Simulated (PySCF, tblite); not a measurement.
# C5H4N2O: Lewis adducts, NMR shifts, part 4 of 4

tblite 0.8.0 and PySCF 2.14.0. Atoms count from 0.

## (29) NMR shifts (C5H5N2O−): GIAO PBE0/pcSseg-1

Job settings and geometry (Å):

```
{"job": {"kind": "nmr", "xc": "PBE0", "basis": "pcSseg-1", "pop": false}, "charge": -1, "multiplicity": 1}
O      2.992433     0.469780     0.176592
C      2.195024    -0.553680    -0.064492
C      0.704700    -0.252850     0.014558
C      0.301355     1.061060     0.333146
N     -0.977193     1.420229     0.418604
C     -1.877267     0.463086     0.181093
C     -1.489172    -0.838125    -0.133816
N     -0.210661    -1.199970    -0.215377
H      2.293255    -1.041901    -1.091128
H      1.101340     1.787126     0.511197
H     -2.938300     0.734808     0.243018
H     -2.245839    -1.611153    -0.324343
H      2.305500    -1.458008     0.622715
```

With the program's defaults for keys left out, this is: GIAO PBE0/pcSseg-1 NMR shielding, non-relativistic, gas phase.

What it wrote:

```text
coarse grid: 11744 points
cycle   1  E = -377.5226110774  dE =  1.426e+00  |g| = 9.550e-01  |ddm| = 3.498e+00
cycle   2  E = -372.3364324079  dE =  5.186e+00  |g| = 3.127e+00  |ddm| = 4.440e+00
cycle   3  E = -377.5946536290  dE = -5.258e+00  |g| = 6.539e-01  |ddm| = 4.392e+00
cycle   4  E = -377.6809809840  dE = -8.633e-02  |g| = 4.161e-01  |ddm| = 7.903e-01
cycle   5  E = -377.7071437779  dE = -2.616e-02  |g| = 2.168e-01  |ddm| = 5.540e-01
cycle   6  E = -377.7182466956  dE = -1.110e-02  |g| = 7.041e-02  |ddm| = 4.126e-01
cycle   7  E = -377.7192456026  dE = -9.989e-04  |g| = 3.212e-02  |ddm| = 8.715e-02
cycle   8  E = -377.7194750421  dE = -2.294e-04  |g| = 8.312e-03  |ddm| = 3.783e-02
cycle   9  E = -377.7194894064  dE = -1.436e-05  |g| = 3.193e-03  |ddm| = 9.105e-03
cycle  10  E = -377.7194914267  dE = -2.020e-06  |g| = 1.159e-03  |ddm| = 3.550e-03
final grid: 116096 points
cycle  11  E = -377.7740746919  dE = -2.048e-05  |g| = 1.046e-02  |ddm| = 3.189e-02
cycle  12  E = -377.7740343158  dE =  4.038e-05  |g| = 1.786e-02  |ddm| = 3.914e-02
cycle  13  E = -377.7740960946  dE = -6.178e-05  |g| = 1.806e-03  |ddm| = 2.933e-02
cycle  14  E = -377.7740968040  dE = -7.094e-07  |g| = 1.811e-04  |ddm| = 2.926e-03
cycle  15  E = -377.7740968076  dE = -3.627e-09  |g| = 1.406e-04  |ddm| = 2.767e-04
cycle  16  E = -377.7740968120  dE = -4.399e-09  |g| = 2.666e-05  |ddm| = 1.500e-04
cycle  17  E = -377.7740968121  dE = -9.845e-11  |g| = 1.788e-05  |ddm| = 4.575e-05
converged SCF energy = -377.7740968121

GIAO shielding tensors (ppm)
atom      isotropic    diamagn.    paramagn.     s11        s22        s33       span
  0 O      237.839     399.092    -161.253     88.567    295.986    328.965    240.398
  1 C      100.934     232.027    -131.093     68.036     77.656    157.110     89.074
  2 C       -9.811     261.461    -271.272   -114.224    -62.641    147.432    261.657
  3 C       30.322     252.259    -221.937    -79.649     11.920    158.696    238.346
  4 N     -102.268     330.899    -433.167   -425.131   -191.894    310.221    735.352
  5 C       44.242     254.562    -210.320    -64.280     59.349    137.657    201.937
  6 C       43.644     253.481    -209.837    -61.212     55.316    136.828    198.040
  7 N      -91.043     331.193    -422.236   -404.845   -162.631    294.347    699.192
  8 H       24.889      25.954      -1.066     19.480     24.611     30.575     11.095
  9 H       21.657      31.505      -9.848     18.091     18.286     28.594     10.503
 10 H       23.631      30.671      -7.041     20.711     23.439     26.742      6.030
 11 H       23.708      31.032      -7.323     20.370     23.896     26.859      6.489
 12 H       24.889      25.858      -0.970     19.553     24.563     30.551     10.999
```

Wall time 15 s (1 thread of Arm Neoverse V1, shared host); peak memory 0.96 GiB.

No reference compound was run at this level, so shieldings alone are listed. Atoms listed in one row are averaged.

| atoms | environment | σ (ppm) |
| --- | --- | --- |
| C2 | carbon bonded to 2 C, N | -9.8 |
| C3 | carbon bonded to C, N, H | 30.3 |
| C6 | carbon bonded to C, N, H | 43.6 |
| C5 | carbon bonded to C, N, H | 44.2 |
| C1 | carbon bonded to C, O, 2 H | 100.9 |
| H9 | hydrogen on a carbon bonded to C, N | 21.66 |
| H10 | hydrogen on a carbon bonded to C, N | 23.63 |
| H11 | hydrogen on a carbon bonded to C, N | 23.71 |
| H8, H12 | hydrogen on a carbon bonded to C, O | 24.89 |
| O0 | oxygen bonded to C | 237.8 |
| N4 | nitrogen bonded to 2 C | -102.3 |
| N7 | nitrogen bonded to 2 C | -91.0 |

Ring of atoms C2, C3, N4, C5, C6, N7: NICS(0) -4.6, NICS(1) -10.4, NICS(1)zz -25.9 ppm (means of both faces).

## (30) NMR shifts (C₆H₇N₂O−): GIAO PBE0/pcSseg-1

Job settings and geometry (Å):

```
{"job": {"kind": "nmr", "xc": "PBE0", "basis": "pcSseg-1", "pop": false}, "charge": -1, "multiplicity": 1}
O      3.039476     0.059049    -0.043880
C      2.064923    -0.510210    -0.737483
C      0.664316    -0.135102    -0.238538
C      0.562411     0.805750     0.807733
N     -0.605093     1.189934     1.318079
C     -1.695235     0.627631     0.791118
C     -1.606476    -0.307439    -0.236705
N     -0.438289    -0.688216    -0.752097
H      2.033250    -1.649667    -0.675294
H      1.503927     1.209311     1.193489
H     -2.669424     0.926813     1.197500
H     -2.514978    -0.760620    -0.655471
C      2.114813    -0.218021    -2.263023
H      3.087094    -0.569369    -2.642912
H      1.301605    -0.708282    -2.826754
H      2.067334     0.873388    -2.422743
```

With the program's defaults for keys left out, this is: GIAO PBE0/pcSseg-1 NMR shielding, non-relativistic, gas phase.

What it wrote:

```text
coarse grid: 14072 points
cycle   1  E = -416.7710608213  dE =  1.488e+00  |g| = 9.751e-01  |ddm| = 3.793e+00
cycle   2  E = -411.5540922916  dE =  5.217e+00  |g| = 3.173e+00  |ddm| = 4.626e+00
cycle   3  E = -416.8434788809  dE = -5.289e+00  |g| = 6.954e-01  |ddm| = 4.551e+00
cycle   4  E = -416.9434417544  dE = -9.996e-02  |g| = 4.017e-01  |ddm| = 8.057e-01
cycle   5  E = -416.9673872279  dE = -2.395e-02  |g| = 2.233e-01  |ddm| = 6.218e-01
cycle   6  E = -416.9793109516  dE = -1.192e-02  |g| = 6.731e-02  |ddm| = 3.880e-01
cycle   7  E = -416.9802104882  dE = -8.995e-04  |g| = 3.160e-02  |ddm| = 9.307e-02
cycle   8  E = -416.9804333944  dE = -2.229e-04  |g| = 8.376e-03  |ddm| = 3.679e-02
cycle   9  E = -416.9804487202  dE = -1.533e-05  |g| = 2.687e-03  |ddm| = 9.295e-03
cycle  10  E = -416.9804500820  dE = -1.362e-06  |g| = 1.119e-03  |ddm| = 3.266e-03
final grid: 138048 points
cycle  11  E = -417.0411377007  dE = -2.667e-05  |g| = 1.146e-02  |ddm| = 4.132e-02
cycle  12  E = -417.0410876854  dE =  5.002e-05  |g| = 1.983e-02  |ddm| = 4.524e-02
cycle  13  E = -417.0411634612  dE = -7.578e-05  |g| = 1.979e-03  |ddm| = 3.419e-02
cycle  14  E = -417.0411643118  dE = -8.506e-07  |g| = 2.390e-04  |ddm| = 3.293e-03
cycle  15  E = -417.0411643172  dE = -5.367e-09  |g| = 1.923e-04  |ddm| = 3.872e-04
cycle  16  E = -417.0411643258  dE = -8.593e-09  |g| = 4.390e-05  |ddm| = 2.295e-04
cycle  17  E = -417.0411643262  dE = -4.037e-10  |g| = 1.695e-05  |ddm| = 6.336e-05
converged SCF energy = -417.0411643262

GIAO shielding tensors (ppm)
atom      isotropic    diamagn.    paramagn.     s11        s22        s33       span
  0 O      203.474     399.043    -195.569     46.463    246.779    317.182    270.719
  1 C      102.184     231.112    -128.928     70.867     87.310    148.374     77.507
  2 C       -7.084     260.210    -267.294   -105.414    -62.697    146.859    252.273
  3 C       29.563     252.460    -222.898    -82.018     10.646    160.059    242.078
  4 N     -102.641     331.477    -434.118   -427.876   -189.414    309.367    737.243
  5 C       43.650     255.148    -211.498    -66.013     57.915    139.047    205.060
  6 C       44.365     253.871    -209.507    -61.263     56.460    137.897    199.160
  7 N      -92.892     331.448    -424.340   -409.212   -162.555    293.089    702.301
  8 H       25.075      27.477      -2.402     20.622     24.666     29.937      9.315
  9 H       21.108      31.889     -10.781     15.942     18.395     28.986     13.044
 10 H       23.567      30.823      -7.257     20.519     23.501     26.680      6.162
 11 H       23.639      31.464      -7.826     20.066     24.063     26.787      6.722
 12 C      151.449     249.225     -97.776    130.378    143.017    180.953     50.575
 13 H       30.173      29.091       1.082     27.440     28.333     34.746      7.307
 14 H       29.373      30.735      -1.362     24.218     29.187     34.714     10.496
 15 H       31.195      30.559       0.636     28.907     30.302     34.375      5.468
```

Run time: 24 s. Hardware: 1 thread of Arm Neoverse V1, shared host; peak memory 1.1 GiB.

No reference compound was run at this level, so shieldings alone are listed. Atoms listed in one row are averaged.

| atoms | environment | σ (ppm) |
| --- | --- | --- |
| C2 | carbon bonded to 2 C, N | -7.1 |
| C3 | carbon bonded to C, N, H | 29.6 |
| C5 | carbon bonded to C, N, H | 43.6 |
| C6 | carbon bonded to C, N, H | 44.4 |
| C1 | carbon bonded to 2 C, O, H | 102.2 |
| C12 | carbon bonded to C, 3 H | 151.4 |
| H9 | hydrogen on a carbon bonded to C, N | 21.11 |
| H10 | hydrogen on a carbon bonded to C, N | 23.57 |
| H11 | hydrogen on a carbon bonded to C, N | 23.64 |
| H8 | hydrogen on a carbon bonded to 2 C, O | 25.07 |
| H13, H14, H15 | hydrogen on a carbon bonded to C | 30.25 |
| O0 | oxygen bonded to C | 203.5 |
| N4 | nitrogen bonded to 2 C | -102.6 |
| N7 | nitrogen bonded to 2 C | -92.9 |

Ring of atoms C2, C3, N4, C5, C6, N7: NICS(0) -5.3, NICS(1) -10.9, NICS(1)zz -26.9 ppm (means of both faces).

## (31) Spectra of the species

Job settings and geometry (Å):

```
{"job": {"kind": "la", "atoms": [1], "partners": ["H-", "CH3-"], "geom": {"xc": "PBE0", "basis": "ma-def2-SVP", "d3": "d3bj", "grid": 1}, "hess": 1, "level": {"xc": "wB97X", "basis": "ma-def2-SVP", "d3": "d3bj", "solvents": ["dichloromethane"]}, "spectra": true}, "charge": 0, "multiplicity": 1}
O      3.050459     0.261882    -0.031483
C      2.147780    -0.491822    -0.291837
C      0.709004    -0.158595    -0.100404
C      0.303353     1.085978     0.399968
N     -0.980816     1.377323     0.573594
C     -1.857151     0.430995     0.248528
C     -1.454039    -0.811991    -0.252665
N     -0.172656    -1.104508    -0.427033
H      2.318648    -1.516313    -0.701560
H      1.049847     1.844111     0.657140
H     -2.919101     0.658890     0.388925
H     -2.190901    -1.578558    -0.514290
```

What it wrote:

```text
nmr O=Cc1cnccn1 +0: GIAO PBE0/pcSseg-1 NMR shielding, non-relativistic, gas phase
nmr [O-]Cc1cnccn1 -1: GIAO PBE0/pcSseg-1 NMR shielding, non-relativistic, gas phase
nmr C[C@@H]([O-])c1cnccn1 -1: GIAO PBE0/pcSseg-1 NMR shielding, non-relativistic, gas phase
```

It took 52 s on 1 thread of Arm Neoverse V1, shared host; peak memory 1.1 GiB.

This step only lists the spectra that were run on the species above.

## (32) Single point (C5H4N2O): wB97X-D3(BJ)/def2-SVP

Geometry: PBE0-D3(BJ)/ma-def2-SVP.

Settings changed since step 31:

```diff
@@ -1,2 +1,2 @@
-{"job": {"kind": "la", "atoms": [1], "partners": ["H-", "CH3-"], "geom": {"xc": "PBE0", "basis": "ma-def2-SVP", "d3": "d3bj", "grid": 1}, "hess": 1, "level": {"xc": "wB97X", "basis": "ma-def2-SVP", "d3": "d3bj", "solvents": ["dichloromethane"]}, "spectra": true}, "charge": 0, "multiplicity": 1}
+{"job": {"kind": "sp", "xc": "wB97X", "basis": "def2-SVP", "d3": "d3bj", "grid": 2, "scf": {"conv": 1.0}}, "charge": 0, "multiplicity": 1}
 O      3.050459     0.261882    -0.031483
```

What it wrote:

```text
final grid: 110720 points
cycle   1  E = -377.3141642099  dE =  1.836e+00  |g| = 8.651e-01  |ddm| = 4.052e+00
cycle   2  E = -377.2051297805  dE =  1.090e-01  |g| = 1.228e+00  |ddm| = 2.273e+00
cycle   3  E = -377.4868286043  dE = -2.817e-01  |g| = 8.263e-02  |ddm| = 1.397e+00
converged SCF energy = -377.4868286043
```

Run time: 3.1 s. Hardware: 1 thread of Arm Neoverse V1, shared host; peak memory 0.74 GiB.

A normal end doesn't make this result sound: the SCF threshold of 1.0 Eh is far too loose.

## (33) Single point (C5H5N2O−): wB97X-D3(BJ)/def2-SVP

Geometry: PBE0-D3(BJ)/ma-def2-SVP.

Job settings and geometry (Å):

```
{"job": {"kind": "sp", "xc": "wB97X", "basis": "def2-SVP", "d3": "d3bj", "grid": 2, "scf": {"conv": 1.0}}, "charge": -1, "multiplicity": 1}
O      2.992433     0.469780     0.176592
C      2.195024    -0.553680    -0.064492
C      0.704700    -0.252850     0.014558
C      0.301355     1.061060     0.333146
N     -0.977193     1.420229     0.418604
C     -1.877267     0.463086     0.181093
C     -1.489172    -0.838125    -0.133816
N     -0.210661    -1.199970    -0.215377
H      2.293255    -1.041901    -1.091128
H      1.101340     1.787126     0.511197
H     -2.938300     0.734808     0.243018
H     -2.245839    -1.611153    -0.324343
H      2.305500    -1.458008     0.622715
```

What it wrote:

```text
final grid: 116096 points
cycle   1  E = -377.8763651255  dE =  1.675e+00  |g| = 9.838e-01  |ddm| = 4.110e+00
cycle   2  E = -377.2331502752  dE =  6.432e-01  |g| = 1.890e+00  |ddm| = 4.055e+00
cycle   3  E = -378.0740399085  dE = -8.409e-01  |g| = 2.448e-01  |ddm| = 3.096e+00
converged SCF energy = -378.0740399085
```

It took 3.5 s on 1 thread of Arm Neoverse V1, shared host; peak memory 0.78 GiB.

It converged, yet the result is unsound: the SCF threshold of 1.0 Eh is far too loose.

## (34) Single point (H−): wB97X-D3(BJ)/def2-SVP

Geometry: atom.

Job settings and geometry (Å):

```
{"job": {"kind": "sp", "xc": "wB97X", "basis": "def2-SVP", "d3": "d3bj", "grid": 2, "scf": {"conv": 1.0}}, "charge": -1, "multiplicity": 1}
H      0.000000     0.000000     0.000000
```

What it wrote:

```text
final grid: 5376 points
cycle   1  E = -0.4584723524  dE = -7.892e-02  |g| = 2.488e-01  |ddm| = 6.810e-01
converged SCF energy = -0.4584723524
```

Run time: 0.02 s. Hardware: 1 thread of Arm Neoverse V1, shared host.

It converged, yet the result is unsound: the SCF threshold of 1.0 Eh is far too loose.

## (35) Single point (C6H7N2O−): wB97X-D3(BJ)/def2-SVP

Geometry: PBE0-D3(BJ)/ma-def2-SVP.

Job settings and geometry (Å):

```
{"job": {"kind": "sp", "xc": "wB97X", "basis": "def2-SVP", "d3": "d3bj", "grid": 2, "scf": {"conv": 1.0}}, "charge": -1, "multiplicity": 1}
O      3.039476     0.059049    -0.043880
C      2.064923    -0.510210    -0.737483
C      0.664316    -0.135102    -0.238538
C      0.562411     0.805750     0.807733
N     -0.605093     1.189934     1.318079
C     -1.695235     0.627631     0.791118
C     -1.606476    -0.307439    -0.236705
N     -0.438289    -0.688216    -0.752097
H      2.033250    -1.649667    -0.675294
H      1.503927     1.209311     1.193489
H     -2.669424     0.926813     1.197500
H     -2.514978    -0.760620    -0.655471
C      2.114813    -0.218021    -2.263023
H      3.087094    -0.569369    -2.642912
H      1.301605    -0.708282    -2.826754
H      2.067334     0.873388    -2.422743
```

What it wrote:

```text
final grid: 138048 points
cycle   1  E = -417.1876878030  dE =  1.795e+00  |g| = 9.950e-01  |ddm| = 4.444e+00
cycle   2  E = -416.4728948528  dE =  7.148e-01  |g| = 1.987e+00  |ddm| = 4.764e+00
cycle   3  E = -417.3904314847  dE = -9.175e-01  |g| = 2.603e-01  |ddm| = 3.690e+00
converged SCF energy = -417.3904314847
```

Run time: 5.5 s. Hardware: 1 thread of Arm Neoverse V1, shared host; peak memory 1 GiB.

The run ended normally, but its values are not to be used for the molecule: the SCF threshold of 1.0 Eh is far too loose.

## (36) Single point (CH₃−): wB97X-D3(BJ)/def2-SVP

Geometry: PBE0-D3(BJ)/ma-def2-SVP.

Job settings and geometry (Å):

```
{"job": {"kind": "sp", "xc": "wB97X", "basis": "def2-SVP", "d3": "d3bj", "grid": 2, "scf": {"conv": 1.0}}, "charge": -1, "multiplicity": 1}
C      0.132473    -0.101303     0.226832
H      0.872309    -0.010293    -0.598983
H     -0.683927    -0.781647    -0.101811
H     -0.300412     0.903247     0.428426
```

What it wrote:

```text
final grid: 27328 points
cycle   1  E = -39.7318811382  dE = -1.614e-01  |g| = 4.567e-01  |ddm| = 1.673e+00
converged SCF energy = -39.7318811382
```

Wall time 0.12 s (1 thread of Arm Neoverse V1, shared host).

It converged, yet the result is unsound: the SCF threshold of 1.0 Eh is far too loose.

## (37) Lewis adducts: wB97X-D3(BJ)/def2-SVP

This step combines the energies above: geometries from PBE0-D3(BJ)/ma-def2-SVP, zero-point and thermal terms from PBE0-D3(BJ)/ma-def2-SVP.

Job settings and geometry (Å):

```
{"job": {"kind": "la", "atoms": [1], "partners": ["H-", "CH3-"], "geom": {"xc": "PBE0", "basis": "ma-def2-SVP", "d3": "d3bj", "grid": 1}, "hess": 1, "level": {"xc": "wB97X", "basis": "def2-SVP", "d3": "d3bj", "scf": {"conv": 1.0}}}, "charge": 0, "multiplicity": 1}
O      3.050459     0.261882    -0.031483
C      2.147780    -0.491822    -0.291837
C      0.709004    -0.158595    -0.100404
C      0.303353     1.085978     0.399968
N     -0.980816     1.377323     0.573594
C     -1.857151     0.430995     0.248528
C     -1.454039    -0.811991    -0.252665
N     -0.172656    -1.104508    -0.427033
H      2.318648    -1.516313    -0.701560
H      1.049847     1.844111     0.657140
H     -2.919101     0.658890     0.388925
H     -2.190901    -1.578558    -0.514290
```

Output (the driver's rows laid out field by field):

```text
Lewis adducts, wB97X-D3(BJ)/def2-SVP // PBE0-D3(BJ)/ma-def2-SVP

row 1
  formula                 C5H5N2O
  charge                  -1
  multiplicity            1
  smiles                  [O-]Cc1cnccn1
  kept                    yes
  pieces                  1
  point_group             Cs
  partner                 H-
  start_atom              1
  bound_to                1 C 1.141
  nearest                 1 C 1.141
  parent_bonds_kept       yes
  electronic              338.0
  enthalpy                321.98
  free_energy             290.52
  partner_charge          0.039

row 2
  formula                 C6H7N2O
  charge                  -1
  multiplicity            1
  smiles                  C[C@@H]([O-])c1cnccn1
  kept                    yes
  pieces                  1
  point_group             C1
  partner                 CH3-
  start_atom              1
  bound_to                1 C 1.554
  nearest                 1 C 1.554
  parent_bonds_kept       yes
  electronic              450.86
  enthalpy                436.18
  free_energy             387.16
  partner_charge          -0.082
```

Run time: 12 s. Hardware: 1 thread of Arm Neoverse V1, shared host.

**Diagnosis.** The input is at fault (the SCF threshold is far too loose), so its values are no properties of the molecule.

## (38) Summary of results

What follows sums up all 4 parts.

```
                                               quantity                                                                                  value
              strongest single infrared mode (GFN2-xTB)                                                                  1762 cm⁻¹, 282 km/mol
                           zero-point energy (GFN2-xTB)                                                                          51.3 kcal/mol
                                            point group                                                                                     Cs
                   rotational constants (main isotopes)                                                                   5.52, 1.65, 1.27 GHz
                  surface potential, least and greatest                                                                     -1.48 V and 1.38 V
  binding enthalpy (−ΔH), H- (wB97X-D3(BJ)/ma-def2-SVP)                                                                           208.6 kJ/mol
binding enthalpy (−ΔH), CH3- (wB97X-D3(BJ)/ma-def2-SVP)                                                                           280.2 kJ/mol
                     shieldings of C, H (PBE0/pcSseg-1)  C1 -14.9, C5 29.8, C6 34.3, C3 34.5, C2 35.0, H8 21.1, H9 21.8, H10 22.4 ppm and more
                                                   runs                                                     0 failed, 6 ended on unsound input
```

All 30 modes are real, so the xTB geometry is a minimum. The strongest single mode, at 1762 cm⁻¹, moves mainly C1 and O0. GFN2-xTB is a fitted tight-binding method: band positions and strengths are rough. Its intensities can rank the bands wrongly. Relaxing lowered the energy by 0.027 eV in 2 steps; the close pair that moved most is C5–H10, from 1.081 to 1.095 Å (PBE0/ma-def2-SVP). By nearest atom (wB97X/ma-def2-SVP), the HOMO sits on N4 25 %; O0 20 % and the LUMO on C1, C2, C5 about 16 % each; O0 15 %. At wB97X-D3(BJ)/ma-def2-SVP the binding enthalpy (−ΔH) runs from 208.6 kJ/mol (H-) to 280.2 kJ/mol (CH3-). At PBE0/pcSseg-1: The largest span, 1406 ppm, is at O0, where the paramagnetic term is -763 ppm. NICS(1)zz of -28 ppm above the planar ring from C2 marks a diatropic (aromatic) ring current.
